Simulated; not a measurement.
# doublet MgNH2Cl+ at 6 levels

Wanted: a comparison of 6 runs (U-r2SCAN0/def2-SVPD, U-wB97M-V/def2-SVPD, U-wB97X/def2-SVPD, UBHLYP/def2-SVPD, UPBE-QIDH/def2-SVPD, UBCCD(T)/def2-SVPD) of doublet MgNH2Cl+. 

The results are computed with an electronic-structure code.

78 further runs of the same task are left out: 78 set aside as unsound or not needed. Runs told in other sessions of the task aren't counted.

### Step 1. The system as given

MgNH2Cl+: 5 atoms, total charge +1, spin state doublet. SMILES of the parent species: `[NH2][Mg][Cl]`. The coordinates come from a PBE0-D4/def2-TZVP relaxation. That shape belongs to the parent species and isn't relaxed for this state.

Bond lengths: N1–Mg2 1.874 Å, Mg2–Cl3 2.184 Å, N1–H4 1.009 Å, N1–H5 1.009 Å. Angles: N1–Mg2–Cl3 180.0°, Mg2–N1–H4 126.3°, Mg2–N1–H5 126.3°, H4–N1–H5 107.3°.

### Step 2. A single-point energy at U-r2SCAN0/def2-SVPD (run 1)

Input file molecule.yaml:

```yaml
crystal:
  periodic: [false, false, false]
  atoms:
    - {symbol: "N", position_ang: [-0.617700, 0.544600, -0.444600]}
    - {symbol: Mg, position_ang: [0.624500, -0.561800, 0.418000]}
    - {symbol: Cl, position_ang: [2.072300, -1.850800, 1.423300]}
    - {symbol: H, position_ang: [-0.787700, 1.519100, -0.248100]}
    - {symbol: H, position_ang: [-1.241500, 0.275300, -1.190000]}
basis:
  gaussian:
    orbitals: def2-SVPD
total_charge: 1
magnetization:
  spin_polarized: true
  initial_magnetization: 1
hamiltonian:
  xc: {name: r2SCAN0}
accuracy: high
output: {orbitals: {seedname: orbitals}}
```

Launch:

```console
$ dft run molecule.yaml --threads 1 --pin off --max-ram 2610MiB --events-out events.jsonl --progress --plain --runs-dir runs
```

Log:

```text
Warning: RAYON_NUM_THREADS=1 ignored (pool sized by the plan → 1); use --threads N
Functional definition: r2SCAN0
  name "r2SCAN0"
  parameter a = 0.25
  parameter k0 = 0.174
  parameter k1 = 0.065
  parameter a1 = 4.9479
  exchange = (1 - a)*r2scan_x(k0 = k0, k1 = k1, a1 = a1) + a*exact_x
  correlation = r2scan_c
1539 factors; integrals over basis functions are off by at most 3.7e-9 eV
mean field evaluation 1: about -19458.1059 eV, gradient 5.6e1 eV
mean field evaluation 2: about -19397.9873 eV, gradient 9.5e1 eV
mean field evaluation 4: about -19469.9741 eV, gradient 2.5e1 eV
mean field evaluation 8: about -19473.7637 eV, gradient 6.2e-1 eV
mean field evaluation 16: about -19473.8621 eV, gradient 6.8e-3 eV
mean field evaluation 32: about -19473.8621 eV, gradient 2.9e-8 eV
mean field -19473.86209856 eV, -715.6512322641 hartree, gradient 2.9e-8 eV, S^2 0.755272; 4 other end points of the search recorded, 0 dependent functions left out
reference -19473.86210741 eV, -715.6512325893 hartree; 19, 18 occupied and 65, 66 virtual orbitals, 1539 factors
Total energy: -19473.86210741 eV, -715.6512325893 hartree
```

Wall time 32 s (1 thread of Arm Neoverse V1, shared host); peak memory 0.48 GiB.

### Step 3. A single-point energy at U-wB97M-V/def2-SVPD (run 2)

Input file job.yaml:

```yaml
crystal:
  periodic: [false, false, false]
  atoms:
    - {symbol: "N", position_ang: [-0.617700, 0.544600, -0.444600]}
    - {symbol: Mg, position_ang: [0.624500, -0.561800, 0.418000]}
    - {symbol: Cl, position_ang: [2.072300, -1.850800, 1.423300]}
    - {symbol: H, position_ang: [-0.787700, 1.519100, -0.248100]}
    - {symbol: H, position_ang: [-1.241500, 0.275300, -1.190000]}
basis:
  gaussian: {orbitals: def2-SVPD}
total_charge: 1
magnetization: {spin_polarized: true, initial_magnetization: 1}
hamiltonian: {xc: {name: wB97M-V}}
accuracy: high
output: {orbitals: {seedname: orbitals}}
```

Launch:

```console
$ dft run job.yaml --threads 1 --pin off --max-ram 2610MiB --events-out events.jsonl --progress --plain --runs-dir runs
```

Log, cut to the lines that bear on the results:

```text
Warning: RAYON_NUM_THREADS=1 ignored (pool sized by the plan → 1); use --threads N
Functional definition: wB97M-V
  name "wB97M-V"
[...]
  gx(w, u) = 1 - cx + cx01*u + cx10*w
  gss(w, u) = css00 + css04*u^4 + css10*w + css20*w^2 + css43*w^4*u^3
  gos(w, u) = cos00 + cos10*w + (cos20 + cos21*u)*w^2 + (cos60 + cos61*u)*w^6
[...]
      + integral(e_c_pw_mod_opposite_spin*gos(b97_w_opposite, b97_u_opposite)) + vv10(b, c)
1539 factors; integrals over basis functions are off by at most 3.7e-9 eV
431 factors; integrals over basis functions are off by at most 1.6e-9 eV
[...]
mean field -19474.92459070 eV, -715.6902781302 hartree, gradient 3.5e-8 eV, S^2 0.753076; 0 other end points of the search recorded, 0 dependent functions left out
reference -19474.92459856 eV, -715.6902784191 hartree; 19, 18 occupied and 65, 66 virtual orbitals, 1539 factors
Total energy: -19474.92459856 eV, -715.6902784191 hartree
```

Run time: 2 min. Hardware: 1 thread of Arm Neoverse V1, shared host; peak memory 0.94 GiB.

Run 3 isn't shown in full; the table further down has it.

### Step 4. A single-point energy at UBHLYP/def2-SVPD (run 4)

Input file input.yaml:

```yaml
crystal:
  periodic: [false, false, false]
  atoms:
    - {symbol: "N", position_ang: [-0.617700, 0.544600, -0.444600]}
    - {symbol: Mg, position_ang: [0.624500, -0.561800, 0.418000]}
    - {symbol: Cl, position_ang: [2.072300, -1.850800, 1.423300]}
    - {symbol: H, position_ang: [-0.787700, 1.519100, -0.248100]}
    - {symbol: H, position_ang: [-1.241500, 0.275300, -1.190000]}
basis:
  gaussian:
    orbitals: def2-SVPD
total_charge: 1
magnetization:
  spin_polarized: true
  initial_magnetization: 1
hamiltonian:
  xc: {name: BHLYP}
accuracy: high
output: {orbitals: {seedname: orbitals}}
```

Launch:

```console
$ dft run input.yaml --threads 1 --pin off --max-ram 2610MiB --events-out events.jsonl --progress --plain --runs-dir runs
```

Log:

```text
Warning: RAYON_NUM_THREADS=1 ignored (pool sized by the plan → 1); use --threads N
Functional definition: BHLYP
  name "BHLYP"
  parameter a = 0.5
  exchange = (1 - a)*b88_x + a*exact_x
  correlation = lyp_c
1539 factors; integrals over basis functions are off by at most 3.7e-9 eV
mean field evaluation 1: about -19461.9427 eV, gradient 5.2e1 eV
mean field evaluation 2: about -19424.4277 eV, gradient 8.5e1 eV
mean field evaluation 4: about -19472.2953 eV, gradient 2.4e1 eV
mean field evaluation 8: about -19475.8025 eV, gradient 1.3e0 eV
mean field evaluation 16: about -19475.8651 eV, gradient 5.4e-4 eV
mean field -19475.86512872 eV, -715.7248422649 hartree, gradient 3.1e-8 eV, S^2 0.754010; 0 other end points of the search recorded, 0 dependent functions left out
reference -19475.86515750 eV, -715.7248433226 hartree; 19, 18 occupied and 65, 66 virtual orbitals, 1539 factors
Total energy: -19475.86515750 eV, -715.7248433226 hartree
```

Run time: 12 s. Hardware: 1 thread of Arm Neoverse V1, shared host; peak memory 0.33 GiB.

Run 5 isn't shown in full; the table further down has it.

### Step 5. The energy at UBCCD(T)/def2-SVPD (run 6)

Input file in.yaml:

```yaml
crystal:
  periodic: [false, false, false]
  atoms:
    - {symbol: "N", position_ang: [-0.617700, 0.544600, -0.444600]}
    - {symbol: Mg, position_ang: [0.624500, -0.561800, 0.418000]}
    - {symbol: Cl, position_ang: [2.072300, -1.850800, 1.423300]}
    - {symbol: H, position_ang: [-0.787700, 1.519100, -0.248100]}
    - {symbol: H, position_ang: [-1.241500, 0.275300, -1.190000]}
basis:
  gaussian: {orbitals: def2-SVPD}
total_charge: 1
magnetization: {spin_polarized: true, initial_magnetization: 1}
correlation: {method: bccd_t, frozen_orbitals: {Cl: 5, H: 0, Mg: 1, "N": 1}}
accuracy: high
scf: {omitted_lower_state_checks: [cluster_reference, increment]}
```

Launch:

```console
$ dft run in.yaml --threads 1 --pin off --max-ram 2610MiB --events-out events.jsonl --progress --plain --runs-dir runs
```

Log:

```text
Warning: RAYON_NUM_THREADS=1 ignored (pool sized by the plan → 1); use --threads N
[... 13 lines left out ...]
7 core orbitals not correlated: weight in the atoms' cores, before any rotation towards them, 1.000 or more for the frozen orbitals, at most 0.000 for the correlated occupied ones
[... 28 lines left out ...]
Total energy: -19446.61371571 eV, -714.6498726640 hartree
Checks for a lower state left out: cluster_reference, increment
```

Run time: 68 s. Hardware: 1 thread of Arm Neoverse V1, shared host; peak memory 1.1 GiB.

### Step 6. The series

```
run                level  frozen core orbitals  energy (Eh)  HOMO energy (eV)  LUMO energy (eV)   ⟨S²⟩  wall time
  1  U-r2SCAN0/def2-SVPD                     –  -715.651233            -12.90            -11.15  0.755       32 s
  2  U-wB97M-V/def2-SVPD                     –  -715.690278            -14.95             -9.61  0.753      2 min
  3    U-wB97X/def2-SVPD                     –  -715.724512            -15.02             -9.51  0.753       46 s
  4     UBHLYP/def2-SVPD                     –  -715.724843            -13.85            -10.28  0.754       12 s
  5  UPBE-QIDH/def2-SVPD                     7  -715.220700            -14.73             -8.63  0.755       16 s
  6   UBCCD(T)/def2-SVPD                     7  -714.649873                 –                 –  0.758       68 s
```

### Step 7. Summary of results

| quantity | value |
| --- | --- |
| run 6: total energy | -714.64987 Eh |
| run 6: correlation energy (7 core orbitals frozen) | -355.3 mEh |
| run 6: (T) correction | -8.36 mEh |
| run 6: ⟨S²⟩ of the reference determinant | 0.758 |

In words: Totals of different functionals can't be ranked against each other. All runs together took 4.9 min, the longest 2 min.
